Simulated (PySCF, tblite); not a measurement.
aluminium trifluoride and bromide

A gas-phase complex of aluminium trifluoride and bromide; charge -1, singlet. The structure comes from a short search (6 tight-binding starts) and was relaxed by PBE0-D3(BJ)/def2-SVPD; another way of binding may lie lower. Frequencies by PBE0-D3(BJ)/def2-SVPD show no clear imaginary mode.

Parts: 1 = aluminium trifluoride ([F][Al]([F])[F]), atoms 1–4; 2 = bromide ([Br-]), atoms 5, charge -1.

Coordinates in Å:
```
F1     -0.114    0.894    1.434
Al2     0.029    0.497   -0.218
F3      1.170   -0.751   -0.427
F4     -1.483    0.027   -0.850
Br5     0.773    2.395   -1.386
```

```csv
contact,kind (by geometry),distance (Å),angle (°)
Al2···Br5,bond,2.350,-
```

The parts are joined by the bond Al2–Br5, so these are energies of forming such bonds; deforming the relaxed parts to their shape in the adduct costs 23.2 kcal/mol, which the interaction energies leave out.

Interaction energies are complex less parts, with the parts frozen as they stand in it; counterpoise-corrected, in kcal/mol (PySCF).

(1) Give the interaction energy at each level run.

(2) What holds them together? Decompose the wB97M-D3(BJ)/def2-TZVPD energy: frozen parts, their antisymmetrised product, then relaxation.

The parts were also relaxed and run alone, at the levels used for the complex: shieldings by PBE0/aug-pcSseg-2; core levels by delta-SCF with SCAN, aug-pcX-2 on the ionised atom and aug-pcseg-1 elsewhere, spin-free X2C (2p3/2 is the spin-free 2p value less a third of a first-order spin-orbit splitting).

Values alone: shielding of Al2 (ppm): 507.0; shielding of Br5 (ppm): 3127.3; F1 1s core level (eV): 692.98; Al2 2p3/2 core level (eV): 83.80.

(3) What does binding change?

(4) What are the binding energy from relaxed parts (wB97M-D3(BJ)/def2-TZVPD), and ΔH and ΔG of association at 298.15 K and 1 atm?

Answers

(1) 
```csv
level,interaction,superposition error removed
wB97M-D3(BJ)/def2-TZVPD,-84.99,-0.33
PBE0-D3(BJ)/def2-TZVPD,-87.50,-0.37
```

(2) electrostatic -88.7, Pauli repulsion +58.5, orbital relaxation -54.1, dispersion correction -1.1 kcal/mol, which sum to the value before the counterpoise correction; the Pauli term holds the exchange-correlation of the frozen density too. Of the attraction, 62 % is electrostatic, 38 % is orbital relaxation, 1 % is dispersion correction.

(3) 
```
                 property   alone  in the complex  change
   shielding of Al2 (ppm)   507.0           503.6    -3.4
   shielding of Br5 (ppm)  3127.3          2907.9  -219.4
    F1 1s core level (eV)  692.98          686.69   -6.29
Al2 2p3/2 core level (eV)   83.80           76.67   -7.14
```

(4) -61.80 kcal/mol, -61.43 with zero-point energy; ΔH -61.8 and ΔG -54.2 kcal/mol, from harmonic vibrations by PBE0-D3(BJ)/def2-SVPD with low modes damped.

Shieldings and excitations lack spin-orbit coupling, which matters at and next to atoms heavier than Zn.

Time and hardware: 6 timed runs behind this (inputs of 5 atoms), on one thread of AMD EPYC 9R45. Of these: PBE0/aug-pcSseg-2 NMR shielding in PySCF, 25 s. The hosts were shared with other jobs, which can slow a run.
